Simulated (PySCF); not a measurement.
Compound: ethyl vinyl ether, C4H8O.
SMILES: `C=COCC`

Torsions of this conformer, `[CH2:1]=[CH:2][O:3][CH2:4][CH3:5]`: C1–C2–O3–C4 0°, C2–O3–C4–C5 179°.

The closed-shell ground state was solved at several levels (PySCF, density fitting, gas phase, non-relativistic). One conformer (not necessarily the lowest) at the PBE0-D3(BJ)/def2-TZVP geometry, without solvent, vibrations or thermal averaging.

```
                level  basis functions  total energy (Eh)  HOMO (eV)  LUMO (eV)  gap (eV)  dipole (D)
CAM-B3LYP/aug-cc-pVTZ              414          -232.4047      -8.06       0.27      8.33        1.03
         KT3/pcSseg-2              292          -236.0753      -5.54      -0.16      5.38        1.00
     PBE0/aug-cc-pVTZ              414          -232.2419      -6.70      -0.04      6.66        1.02
     wB97X-D/pcSseg-2              292          -232.4471      -8.56       2.42     10.98        1.01
  wB97X-D/aug-cc-pVTZ              414          -232.4412      -8.55       0.87      9.42        1.02
       B97-2/pcSseg-2              292          -232.4390      -6.44       0.76      7.20        1.01
```

**Question.** Estimate the row for PBE0/pcSseg-2, a basis of 292 functions; the other rows only guide the guess.

**Answer.** Total energy -232.2465 Eh, HOMO -6.71 eV, LUMO 0.73 eV, gap 7.44 eV, dipole 1.01 D.

**Question.** Over all these levels, which gives the widest orbital gap and which the narrowest?

**Answer.** wB97X-D/pcSseg-2 (range-separated hybrid) has the widest, 10.98 eV, and KT3/pcSseg-2 (GGA) the narrowest, 5.38 eV. The two share the basis. From the narrowest to the widest the HOMO moves by -3.02 eV and the LUMO by +2.58 eV.

**Question.** In the pcSseg-2 basis, how does the gap go with the fixed share of exact exchange?

**Answer.** KT3 (0 %) 5.38 eV; B97-2 (21 %) 7.20 eV; PBE0 (25 %) 7.44 eV. Each rise in the share widens the gap here.

**Question.** How far do the dipole and the HOMO energy spread over the levels?

**Answer.** The dipole runs from 1.00 to 1.03 D (mean 1.01 D) and the HOMO from -8.56 to -5.54 eV.

wB97X-D is run here without its empirical dispersion term; that term would change no orbital, density or response property at a fixed geometry.

Wall times with 13 atoms in the input: B97-2/pcSseg-2 NMR shielding, 75 s; wB97X-D/pcSseg-2 NMR shielding, 94 s; PBE0/pcSseg-2 NMR shielding, 99 s; KT3/pcSseg-2 NMR shielding, 99 s; TDDFT PBE0/aug-cc-pVTZ, 2 min; TDDFT CAM-B3LYP/aug-cc-pVTZ, 2.3 min; TDDFT wB97X-D/aug-cc-pVTZ, 4 min. They ran on 2 threads of Intel Xeon at 2.5 GHz. This isn't a like-for-like benchmark. The hosts were shared with other jobs.
